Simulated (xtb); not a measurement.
Diatomic CN, multiplicity 2 (the spin of the measured ground state). The T1 diagnostic near the minimum is 0.088, so single-reference values are doubtful.

Seven points along R, fitted to fifth degree in 1/R; most abundant isotopes. In def2 and cc sets the state is the lowest found near the PBE0 minimum, followed along R.

The values were computed with xtb for the GFN methods. Values without a source in brackets are computed. The GFN methods have no spin term and hold the electronic entropy of 300 K.

Energies at GFN2-xTB:

| R (Å) | E (hartree) |
|---|---|
| 1.078859 | -4.88687319 |
| 1.107861 | -4.89393564 |
| 1.134542 | -4.89597032 |
| 1.164704 | -4.89404781 |
| 1.194866 | -4.88848736 |
| 1.229668 | -4.87851109 |
| 1.270270 | -4.86323393 |

Task: With a reduced mass of 6.4622 u, find the minimum, the force constant and the constants.

Result: A fifth-degree polynomial in 1/R puts the minimum at r_e = 1.1357 Å with force constant 2140 N/m. Then ω_e = (1/2πc)√(k/μ) = 2371 cm⁻¹ and B_e = h/(8π²cμr_e²) = 2.022 cm⁻¹; the cubic and quartic terms give α_e = 0.017 and ω_e x_e = 14 cm⁻¹.
